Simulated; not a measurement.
Two isomers of C2H4O2S: A = `O=CC(O)S`, B = `O=S1(=O)CC1`.

Program: an electronic-structure code. Geometries: PBE0-D4/def2-TZVP. ΔE: electronic, gas phase. CCSD(T)/CBS adds triple-zeta CCSD(T) − MP2 to the extrapolated MP2 energy (def2 sets, frozen cores). This one scheme is used for every species. Functionals use def2-TZVPP. B3LYP here is the variant with VWN-RPA as its local correlation; programs differ in this. One conformer a species, not always the lowest.

Which isomer does CCSD(T)/CBS put lower? Give the gap. (Estimate.)

The calculation gave: A, by 32.8 kcal/mol.

Give E(B) − E(A) in kcal/mol with HF/def2-TZVPP, B3LYP, r2SCAN-D4, PBE-D4, B3LYP-D4, ωB97M-V, B2PLYP. (Best estimate.)

Computed: HF/def2-TZVPP 45.4, B3LYP 36.9, r2SCAN-D4 27.3, PBE-D4 29.5, B3LYP-D4 36.5, ωB97M-V 35.3, B2PLYP 34.5. None reverses the order clearly.

Does the order hold for the free energy at 298.15 K (harmonic terms from PBE0-D4)? (Estimate.)

The program gave: Yes: G(B) − G(A) = +35.8 kcal/mol, for one conformer each.

Largest T1 diagnostic: 0.016.

From r2SCAN to r2SCAN0 (25 % exact exchange), in def2-TZVPP and without D4, E(B) − E(A) moves by +1.5 kcal/mol. At CCSD(T), def2-SVP lies +46.4 kcal/mol from the extrapolated value and def2-TZVPP +4.5 kcal/mol.

Wall-clock times of runs on species here (9 atoms): PBE-D4/def2-TZVPP single point (2 runs), 2.5 to 3.3 s each on 2 threads; PBE0-D4/def2-TZVP vibrational analysis (2 runs), 52 s to 3 min each on 2 threads, plus one NVIDIA H100 GPU for one of the runs. They ran on AMD EPYC 7R13 or Intel Xeon Platinum 8259CL. The hosts and some GPUs were shared with other jobs. The program was a development build.
